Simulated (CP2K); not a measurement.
# MP2/cc-pVDZ run of C4H10O (2-methyl-1-propanol)

Aim: the energy change on altering one bond length of C4H10O (2-methyl-1-propanol) at MP2/cc-pVDZ, from 2 runs. 

The results are computed with CP2K 2026.2.

**1. The molecule**

C4H10O: 15 atoms, total charge 0, spin state singlet. SMILES: `CC(C)CO`. The coordinates come from a PBE0-D4/def2-TZVP relaxation. This is one conformer, not always the lowest.

Bond lengths: C1–C2 1.521 Å, C2–C3 1.521 Å, C2–C4 1.522 Å, C4–O5 1.411 Å, C1–H6 1.093 Å, C1–H7 1.093 Å, C1–H8 1.096 Å, C2–H9 1.097 Å, C3–H10 1.093 Å, C3–H11 1.095 Å, C3–H12 1.092 Å, C4–H13 1.093 Å, C4–H14 1.102 Å, O5–H15 0.960 Å. Some angles: C1–C2–C3 111.1°, C1–C2–C4 111.5°, C3–C2–C4 109.7°, C2–C4–O5 114.1°, C1–C2–H9 108.4°, C3–C2–H9 108.8°, C4–C2–H9 107.1°, C2–C1–H6 112.0°, C2–C1–H7 111.1°, C2–C1–H8 110.8°.

**2. A single-point energy at MP2/cc-pVDZ**

calc.inp

```
&GLOBAL
   PROJECT calc
   RUN_TYPE ENERGY
   PRINT_LEVEL MEDIUM
&END

&FORCE_EVAL
   METHOD QUICKSTEP
   &DFT
      BASIS_SET_FILE_NAME ./cc_pvdz.basis
      POTENTIAL_FILE_NAME POTENTIAL
      # Quickstep
      &QS
         METHOD GAPW
         EPS_DEFAULT 1.0E-10
      &END
      # real-space grids
      &MGRID
         CUTOFF 280
         REL_CUTOFF 50
         NGRIDS 4
      &END
      # isolated system
      &POISSON
         PERIODIC NONE
         POISSON_SOLVER MULTIPOLE
      &END
      # SCF settings
      &SCF
         SCF_GUESS ATOMIC
         EPS_SCF 1.0E-07
         MAX_SCF 100
         ADDED_MOS 10
         &DIAGONALIZATION
            ALGORITHM STANDARD
         &END
         &MIXING
            METHOD DIRECT_P_MIXING
            ALPHA 0.4
         &END
      &END
      # exchange and correlation
      &XC
         &XC_FUNCTIONAL NONE
         &END
         # exact exchange
         &HF
            FRACTION 1
            &SCREENING
               EPS_SCHWARZ 1.0E-10
            &END
            &MEMORY
               MAX_MEMORY 1050
            &END
         &END
         # correlation from orbitals
         &WF_CORRELATION
            &MP2
               METHOD DIRECT_CANONICAL
            &END
            MEMORY 900
         &END
      &END
      &PRINT
         &MOMENTS
            PERIODIC F
            REFERENCE COM
            MAX_MOMENT 1
         &END
         &MO ON
            ENERGIES T
            OCCUPATION_NUMBERS T
            NDIGITS 6
            &EACH
               QS_SCF 0
            &END
            ADD_LAST NUMERIC
         &END
         &LOWDIN ON
         &END
         &HIRSHFELD OFF
         &END
         &MO_MOLDEN ON
            NDIGITS 8
         &END
      &END
   &END
   &SUBSYS
      &CELL
         ABC 10.6 10.9 10.8
         PERIODIC NONE
      &END
      &COORD
         UNIT bohr
         C     -1.6901710    -0.1759335     2.0809664
         C      0.6513886     0.2331922     0.4646837
         C      2.1331228    -2.2090898     0.1489104
         C     -0.0232436     1.2988088    -2.1210286
         O     -1.2237866     3.6779740    -2.0376917
         H     -2.7062768     1.5890707     2.4299988
         H     -1.1927951    -0.9580911     3.9259060
         H     -2.9903026    -1.5049779     1.1701184
         H      1.8593015     1.6319675     1.4033106
         H      3.8389786    -1.9190169    -0.9794451
         H      0.9890827    -3.6501950    -0.7968975
         H      2.7079775    -2.9736730     1.9781653
         H      1.7003756     1.5805669    -3.2244397
         H     -1.1890157    -0.0867384    -3.1484727
         H     -2.8646358     3.4659467    -1.2940845
      &END
      &TOPOLOGY
         &CENTER_COORDINATES
         &END
      &END
      &KIND C
         BASIS_SET cc-pVDZ
         POTENTIAL ALL
         LEBEDEV_GRID 194
         RADIAL_GRID 100
      &END
      &KIND O
         BASIS_SET cc-pVDZ
         POTENTIAL ALL
         LEBEDEV_GRID 194
         RADIAL_GRID 100
      &END
      &KIND H
         BASIS_SET cc-pVDZ
         POTENTIAL ALL
         LEBEDEV_GRID 194
         RADIAL_GRID 100
      &END
   &END
&END
```

Command:

```console
$ OMP_NUM_THREADS=1 cp2k.psmp -i calc.inp > calc.out 2>&1
```

What it wrote (excerpt; [...] marks lines left out):

```text
CP2K| version string:                                       CP2K version 2026.2
[...]
 GLOBAL| Method name                                                        CP2K
[...]
 GLOBAL| Run type                                                         ENERGY
[...]
 DFT| Spin restricted Kohn-Sham (RKS) calculation                            RKS
 DFT| Multiplicity                                                             1
[...]
 DFT| Charge                                                                   0
[...]
 QS| Method:                                                                GAPW
[...]
 QS| Density cutoff [a.u.]:                                                140.0
[...]
 QS| Relative density cutoff [a.u.]:                                        25.0
[...]
                             - Atoms:                                         15
[...]
                             - Spherical basis functions:                    120
[...]
 Number of electrons:                                                         42
[...]
     1 P_Mix/Diag. 0.40E+00    9.0     0.82302422      -234.1107585890 -2.34E+02
[...]
    18 DIIS/Diag.  0.37E-07    0.6     0.00000002      -232.1669435794  5.68E-14
  *** SCF run converged in    18 steps ***
[...]
  Overlap energy of the core charge distribution:               0.00000725448253
  Self energy of the core charge distribution:               -203.46584629276731
  Core Hamiltonian energy:                                    -30.70628264053162
  Hartree energy:                                              74.23977915078383
  Exchange-correlation energy:                                  0.00000000000000
  Hartree-Fock Exchange energy:                               -32.63302907305855
[...]
                     Mulliken Population Analysis
 #  Atom  Element  Kind  Atomic population                           Net charge
       1     C        1          6.018854                             -0.018854
       2     C        1          6.244240                             -0.244240
       3     C        1          6.007491                             -0.007491
       4     C        1          5.733021                              0.266979
       5     O        2          8.386347                             -0.386347
       6     H        3          0.976027                              0.023973
       7     H        3          0.964661                              0.035339
       8     H        3          0.975698                              0.024302
       9     H        3          0.975763                              0.024237
      10     H        3          0.969541                              0.030459
      11     H        3          0.974748                              0.025252
      12     H        3          0.968885                              0.031115
[...]
  Dipole moment [Debye]
    X= -0.5364464E+00 Y= -0.1440358E+01 Z=  0.7483878E+00  Total=      1.7095289
[...]
 ENERGY| Total FORCE_EVAL ( QS ) energy [hartree]           -232.950177894597260
[...]
```

It took 36 s on 1 thread of Arm Neoverse V2, shared host; peak memory 0.72 GiB.

**3. The distorted shape at the same level**

molecule.inp

```
&GLOBAL
   PROJECT_NAME molecule
   RUN_TYPE ENERGY
   PRINT_LEVEL MEDIUM
&END GLOBAL

&FORCE_EVAL
   METHOD Quickstep
   &DFT
      BASIS_SET_FILE_NAME ./cc_pvdz.basis
      POTENTIAL_FILE_NAME POTENTIAL
      &QS
         METHOD GAPW
         EPS_DEFAULT 1.0E-10
      &END QS
      ! plane-wave cutoff in Ry
      &MGRID
         CUTOFF 280
         REL_CUTOFF 50
         NGRIDS 4
      &END MGRID
      &POISSON
         PERIODIC NONE
         POISSON_SOLVER MULTIPOLE
      &END POISSON
      ! SCF settings
      &SCF
         SCF_GUESS ATOMIC
         EPS_SCF 1.0E-07
         MAX_SCF 80
         ADDED_MOS 5
         &DIAGONALIZATION
            ALGORITHM STANDARD
         &END DIAGONALIZATION
         &MIXING
            METHOD DIRECT_P_MIXING
            ALPHA 0.4
         &END MIXING
      &END SCF
      ! functional
      &XC
         &XC_FUNCTIONAL NONE
         &END XC_FUNCTIONAL
         ! exact exchange
         &HF
            FRACTION 1
            &SCREENING
               EPS_SCHWARZ 1.0E-10
            &END SCREENING
            &MEMORY
               MAX_MEMORY 1050
            &END MEMORY
         &END HF
         &WF_CORRELATION
            &MP2
               METHOD DIRECT_CANONICAL
            &END MP2
            MEMORY 900
         &END WF_CORRELATION
      &END XC
      ! extra output
      &PRINT
         &MOMENTS
            PERIODIC F
            REFERENCE COM
            MAX_MOMENT 1
         &END MOMENTS
         &MO ON
            ENERGIES T
            OCCUPATION_NUMBERS T
            NDIGITS 6
            &EACH
               QS_SCF 0
            &END EACH
            ADD_LAST NUMERIC
         &END MO
         &LOWDIN ON
         &END LOWDIN
         &HIRSHFELD OFF
         &END HIRSHFELD
         &MO_MOLDEN ON
            NDIGITS 8
         &END MO_MOLDEN
      &END PRINT
   &END DFT
   &SUBSYS
      ! box in angstrom
      &CELL
         ABC 10.6 10.9 10.8
         PERIODIC NONE
      &END CELL
      &COORD
         C     -1.661455    -0.981358     0.505148
         C     -0.422355    -0.764858    -0.350152
         C      0.361745    -2.057258    -0.517252
         C     -0.779355    -0.200958    -1.718452
         O     -1.414655     1.058042    -1.674352
         H     -2.199155    -0.047358     0.689848
         H     -1.398255    -1.395258     1.481448
         H     -2.349455    -1.684658     0.023148
         H      0.983900     0.863600     0.742600
         H      1.264445    -1.903758    -1.114352
         H     -0.243655    -2.819858    -1.017752
         H      0.665945    -2.461858     0.450748
         H      0.132745    -0.051858    -2.302352
         H     -1.396255    -0.934158    -2.262152
         H     -2.282955     0.945842    -1.280852
      &END COORD
      &TOPOLOGY
         &CENTER_COORDINATES
         &END CENTER_COORDINATES
      &END TOPOLOGY
      &KIND C
         BASIS_SET cc-pVDZ
         POTENTIAL ALL
         LEBEDEV_GRID 194
         RADIAL_GRID 100
      &END KIND
      &KIND O
         BASIS_SET cc-pVDZ
         POTENTIAL ALL
         LEBEDEV_GRID 194
         RADIAL_GRID 100
      &END KIND
      &KIND H
         BASIS_SET cc-pVDZ
         POTENTIAL ALL
         LEBEDEV_GRID 194
         RADIAL_GRID 100
      &END KIND
   &END SUBSYS
&END FORCE_EVAL
```

Command:

```console
$ OMP_NUM_THREADS=1 cp2k.psmp -i molecule.inp -o molecule.out
```

What it wrote (excerpt; [...] marks lines left out):

```text
CP2K| version string:                                       CP2K version 2026.2
[...]
 GLOBAL| Method name                                                        CP2K
[...]
 GLOBAL| Run type                                                         ENERGY
[...]
 DFT| Spin restricted Kohn-Sham (RKS) calculation                            RKS
 DFT| Multiplicity                                                             1
[...]
 DFT| Charge                                                                   0
[...]
 QS| Method:                                                                GAPW
[...]
 QS| Density cutoff [a.u.]:                                                140.0
[...]
 QS| Relative density cutoff [a.u.]:                                        25.0
[...]
                             - Atoms:                                         15
[...]
                             - Spherical basis functions:                    120
[...]
 Number of electrons:                                                         42
[...]
     1 P_Mix/Diag. 0.40E+00    8.8     0.82175047      -233.6316620943 -2.34E+02
[...]
    20 DIIS/Diag.  0.54E-07    0.6     0.00000004      -231.9736806843  8.53E-14
  *** SCF run converged in    20 steps ***
[...]
  Overlap energy of the core charge distribution:               0.00000652052977
  Self energy of the core charge distribution:               -203.46584629276731
  Core Hamiltonian energy:                                    -31.21631052776276
  Hartree energy:                                              74.71119983612705
  Exchange-correlation energy:                                  0.00000000000000
  Hartree-Fock Exchange energy:                               -32.36355179216705
[...]
  Dipole moment [Debye]
    X= -0.2619344E+01 Y= -0.3829821E+01 Z= -0.8501561E+00  Total=      4.7171240
[...]
 ENERGY| Total FORCE_EVAL ( QS ) energy [hartree]           -232.775889734447219
[...]
```

It took 36 s on 1 thread of Arm Neoverse V2, shared host; peak memory 0.72 GiB.

**4. What came out**

At MP2/cc-pVDZ:

```
                                                                quantity          value
                                               first shape: total energy  -232.95018 Eh
    first shape: dipole moment (of the density that the program reports)         1.71 D
                        first shape: HOMO energy (Hartree–Fock orbitals)      -11.53 eV
                        first shape: LUMO energy (Hartree–Fock orbitals)        4.78 eV
                      first shape: HOMO–LUMO gap (Hartree–Fock orbitals)       16.30 eV
                                         first shape: correlation energy     -783.2 mEh
                                           distorted shape: total energy  -232.77589 Eh
distorted shape: dipole moment (of the density that the program reports)         4.72 D
                    distorted shape: HOMO energy (Hartree–Fock orbitals)       -8.11 eV
                    distorted shape: LUMO energy (Hartree–Fock orbitals)        0.98 eV
                  distorted shape: HOMO–LUMO gap (Hartree–Fock orbitals)        9.09 eV
                                     distorted shape: correlation energy     -802.2 mEh
       energy change with the C2–H9 bond stretched from 1.097 to 2.413 Å       4.743 eV
```

What this shows: One bond (distorted shape) is far stretched, which a spin-restricted single reference describes badly; perturbation theory on it can break down and give far too much correlation. With the C2–H9 bond stretched from 1.097 to 2.413 Å the energy rises by 4.74 eV (458 kJ/mol). The first shape isn't relaxed at this level, so the change isn't measured from a minimum. A restricted reference can't describe the breaking bond well at this length.
